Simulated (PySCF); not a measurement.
Gas-phase reaction: (CH3)2SiF2 + 4 C2H2 (acetylene) → (CH3)2SiH2 + 6 C + 2 CH3F

Computed with PySCF and rigid-rotor harmonic-oscillator thermochemistry at 1 bar. † marks an energy on the PBE0/def2-TZVP geometry and frequencies; other levels use their own. CCSD(T) freezes the core. 6-31G* has spherical d functions here. Open shells (unrestricted): C (multiplicity 3, electronic degeneracy 9); the rest are closed-shell singlets. Spin-orbit splitting is ignored; it lowers the true energy and changes the entropy of C. B3LYP is the form with VWN-RPA correlation. CCSD(T) isn't extrapolated to the basis-set limit. The harmonic model lacks anharmonicity and excited electronic states, which grow with temperature; levels with a mode under 35 cm⁻¹ are left out. Internal rotation in (CH3)2SiF2, (CH3)2SiH2 is treated as a harmonic vibration of one conformer, which makes the entropy rough.

ΔH° and ΔS° at 298 K: B3LYP/6-31G* 3599 kJ, 547 J/K; CCSD(T)/def2-SVP† 3521 kJ, 552 J/K; HF/6-31G* 2550 kJ, 562 J/K.

Problem. With the heat capacities included, give log10 K (1 bar) at 500, 800, 1000, 1600, 2000 K from B3LYP/6-31G*, CCSD(T)/def2-SVP†, HF/6-31G*.

Solution. 
| T (K) | B3LYP/6-31G* | CCSD(T)/def2-SVP† | HF/6-31G* |
|---|---|---|---|
| 500 | -347.5 | -339.0 | -237.0 |
| 800 | -206.6 | -201.1 | -137.0 |
| 1000 | -159.6 | -155.1 | -103.7 |
| 1600 | -89.2 | -86.2 | -53.8 |
| 2000 | -65.7 | -63.2 | -37.1 |
